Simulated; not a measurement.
What does this script print? It uses the DFT code, driven from Python.

The script, `run_composite.py`:
```python
"""Relax H4NSi cheaply, then refine its energy."""

import itertools

import dft as az
from ase import Atoms
from ase.data import atomic_numbers, covalent_radii
import numpy as np

BASIS = "def2-SVP"
FUNCTIONAL = "pbe0"

atoms = Atoms(["N", "Si", "H", "H", "H", "H"], positions=[
    (0.6011, -0.8801, 0.9439),
    (-0.2233, 0.3478, -0.1007),
    (0.8817, -1.5732, 0.3079),
    (-1.239, -0.2997, -0.8566),
    (0.7869, 0.8743, -1.0711),
    (-0.7654, 1.4669, 0.7305),
])
system = az.Crystal.molecule_from_ase(atoms)

calculation = system.calculation()
calculation = calculation.basis(gaussian=BASIS)
calculation = calculation.functional(FUNCTIONAL).spin("collinear", total=1)
symbols = [site.symbol for site in system.cartesian_sites]
start = np.array([site.position_ang for site in system.cartesian_sites], dtype=float)
summary = calculation.relax(force_tolerance=0.01, max_steps=100).run().report
end = np.array(summary["positions_ang"])
# pairs closer than 1.2 times the sum of covalent radii, before or after
radius = [covalent_radii[atomic_numbers[s]] for s in symbols]
span = lambda where, i, j: np.linalg.norm(where[i] - where[j])
bonded = [(i, j) for i, j in itertools.combinations(range(len(symbols)), 2) if min(span(start, i, j), span(end, i, j)) < 1.2 * (radius[i] + radius[j])]
print("pair        before    after (A)")
for i, j in bonded:
    print(f"{symbols[i]}{i}-{symbols[j]}{j}".ljust(10), f"{span(start, i, j):8.4f} {span(end, i, j):8.4f}")

minimum = az.Crystal.molecule()
for symbol, place in zip(symbols, end):
    minimum = minimum.atom(symbol, place.tolist())
at_minimum = minimum.calculation().spin("collinear", total=1)
# MP2 extrapolated to the basis limit, plus the small-basis difference CCSD(T) - MP2
level = lambda method, basis: at_minimum.basis(gaussian=basis).correlation(method).run().report
small, large, cluster = level("mp2", "cc-pVDZ"), level("mp2", "cc-pVTZ"), level("ccsd_t", "cc-pVDZ")
corr = lambda each: (each["free_energy_ev"] - each["reference_energy_ev"]) / 27.211386246
mp2_limit = (27 * corr(large) - 8 * corr(small)) / 19
pieces = {"HF / cc-pVTZ": large["reference_energy_ev"] / 27.211386246, "MP2 correlation, DZ-TZ limit": mp2_limit, "CCSD(T) - MP2 / cc-pVDZ": corr(cluster) - corr(small)}
for name, value in pieces.items():
    print(f"{name:32s} {value:14.6f} Ha")
print(f"{'sum':32s} {sum(pieces.values()):14.6f} Ha")
print("T1 diagnostic", round(cluster["correlation"]["coupled_cluster"]["t1_diagnostic"], 4))
```

Output of `python run_composite.py`:
```text
pair        before    after (A)
N0-Si1       1.8107   1.7656
N0-H2        0.9816   1.0294
Si1-H3       1.4221   1.4998
Si1-H4       1.4965   1.4999
Si1-H5       1.4957   1.4882
HF / cc-pVTZ                        -345.709750 Ha
MP2 correlation, DZ-TZ limit          -0.328800 Ha
CCSD(T) - MP2 / cc-pVDZ               -0.045781 Ha
sum                                 -346.084331 Ha
T1 diagnostic 0.0143
```

What to keep in mind:
- Total energies depend on the basis set; only differences at equal settings carry meaning.
- The sum leaves out core correlation, relativity, the Hartree-Fock basis error and zero-point energy; a DZ-TZ extrapolation is rough.
- Inner cores stay frozen, so this is valence correlation.
- For Al to Cl the sets with a tight d function, cc-pV(X+d)Z, are usual.
- An extrapolation from small basis sets is rough.
- Hardware and time: 21 s on 1 thread of Arm Neoverse V1 (shared host), peak memory 0.27 GiB.
